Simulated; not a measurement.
Input file for the program: U-PBE0/def2-TZVPP on CH2 (SMILES [CH2]), 2S+1 = 3.

Input:
```yaml
crystal:
  periodic: [false, false, false]
  atoms:
    - {symbol: C, position_ang: [-0.00036444, 0.10412999, 0.00000000]}
    - {symbol: H, position_ang: [-0.99468743, -0.31327983, -0.00000000]}
    - {symbol: H, position_ang: [0.99685592, -0.30630969, -0.00000000]}
basis:
  gaussian:
    orbitals: def2-TZVPP
hamiltonian:
  xc: {name: PBE0}
magnetization: {spin_polarized: true, initial_magnetization: 2}
accuracy: high
phonons: {}
```

The log:

```
WARN dft: RAYON_NUM_THREADS=2 ignored (pool sized by the plan → 2); use --threads N
Functional definition: PBE0
integrals: 0.03 GiB planned
946 factors; integrals over basis functions are off by at most 1.8e-9 eV
mean field: 0.17 GiB planned
mean field evaluation 1: about -1063.1537 eV, gradient 1.6e1 eV
mean field evaluation 2: about -1063.6370 eV, gradient 1.2e1 eV
mean field evaluation 4: about -1064.4047 eV, gradient 1.9e-1 eV
mean field evaluation 8: about -1064.4045 eV, gradient 1.2e-3 eV
mean field evaluation 16: about -1064.4045 eV, gradient 3.0e-8 eV
mean field -1064.40453098 eV, -39.1161450342 hartree, gradient 3.0e-8 eV, S^2 2.006972; 0 other end points of the search recorded, 0 dependent functions left out
the calculation of the forces begins
reference -1064.40453293 eV, -39.1161451058 hartree; 5, 3 occupied and 54, 56 virtual orbitals, 946 factors
these checks for a lower state are left out or cut short: stability, starts, cluster_reference, orbital_swaps, neighbouring_geometries, increment
integrals: 0.03 GiB planned
946 factors; integrals over basis functions are off by at most 1.8e-9 eV
mean field: 0.17 GiB planned
mean field -1064.40444882 eV, -39.1161420149 hartree, gradient 6.9e-8 eV, S^2 2.006985; 0 other end points of the search recorded, 0 dependent functions left out
the calculation of the forces begins
reference -1064.40445077 eV, -39.1161420865 hartree; 5, 3 occupied and 54, 56 virtual orbitals, 946 factors
these checks for a lower state are left out or cut short: stability, starts, cluster_reference, orbital_swaps, neighbouring_geometries, increment
integrals: 0.03 GiB planned
946 factors; integrals over basis functions are off by at most 1.9e-9 eV
mean field: 0.17 GiB planned
mean field -1064.40444983 eV, -39.1161420519 hartree, gradient 7.6e-8 eV, S^2 2.006960; 0 other end points of the search recorded, 0 dependent functions left out
the calculation of the forces begins
reference -1064.40445178 eV, -39.1161421236 hartree; 5, 3 occupied and 54, 56 virtual orbitals, 946 factors
these checks for a lower state are left out or cut short: stability, starts, cluster_reference, orbital_swaps, neighbouring_geometries, increment
integrals: 0.03 GiB planned
946 factors; integrals over basis functions are off by at most 1.8e-9 eV
mean field: 0.17 GiB planned
mean field evaluation 32: about -1064.4049 eV, gradient 8.4e-2 eV
mean field -1064.40442993 eV, -39.1161413207 hartree, gradient 6.4e-8 eV, S^2 2.006955; 0 other end points of the search recorded, 0 dependent functions left out
the calculation of the forces begins
reference -1064.40443188 eV, -39.1161413923 hartree; 5, 3 occupied and 54, 56 virtual orbitals, 946 factors
these checks for a lower state are left out or cut short: stability, starts, cluster_reference, orbital_swaps, neighbouring_geometries, increment
integrals: 0.03 GiB planned
946 factors; integrals over basis functions are off by at most 1.8e-9 eV
mean field: 0.17 GiB planned
mean field -1064.40443278 eV, -39.1161414254 hartree, gradient 5.7e-8 eV, S^2 2.006990; 0 other end points of the search recorded, 0 dependent functions left out
the calculation of the forces begins
reference -1064.40443473 eV, -39.1161414971 hartree; 5, 3 occupied and 54, 56 virtual orbitals, 946 factors
these checks for a lower state are left out or cut short: stability, starts, cluster_reference, orbital_swaps, neighbouring_geometries, increment
integrals: 0.03 GiB planned
946 factors; integrals over basis functions are off by at most 1.8e-9 eV
mean field: 0.17 GiB planned
mean field -1064.40452060 eV, -39.1161446528 hartree, gradient 5.4e-8 eV, S^2 2.006980; 0 other end points of the search recorded, 0 dependent functions left out
the calculation of the forces begins
reference -1064.40452255 eV, -39.1161447244 hartree; 5, 3 occupied and 54, 56 virtual orbitals, 946 factors
these checks for a lower state are left out or cut short: stability, starts, cluster_reference, orbital_swaps, neighbouring_geometries, increment
integrals: 0.03 GiB planned
946 factors; integrals over basis functions are off by at most 1.9e-9 eV
mean field: 0.17 GiB planned
mean field -1064.40452088 eV, -39.1161446630 hartree, gradient 4.9e-8 eV, S^2 2.006965; 0 other end points of the search recorded, 0 dependent functions left out
the calculation of the forces begins
reference -1064.40452283 eV, -39.1161447346 hartree; 5, 3 occupied and 54, 56 virtual orbitals, 946 factors
Total energy: -1064.40453293 eV, -39.1161451058 hartree
Atom 0 at    -0.000364     0.104130     0.000000 Å, force    -0.000001     0.000218    -0.000000 eV/Å
Atom 1 at    -0.994687    -0.313280    -0.000000 Å, force    -0.000412    -0.000110    -0.000000 eV/Å
Atom 2 at     0.996856    -0.306310     0.000000 Å, force     0.000413    -0.000108     0.000000 eV/Å
Dipole moment:     0.000457    -0.130660     0.000000 e Å
Vibrations: 1052.29 3150.50 3388.03 cm⁻¹, zero-point energy 0.470570 eV
```

Self-consistency was reached.

Cost: around 13 core-seconds (rough).
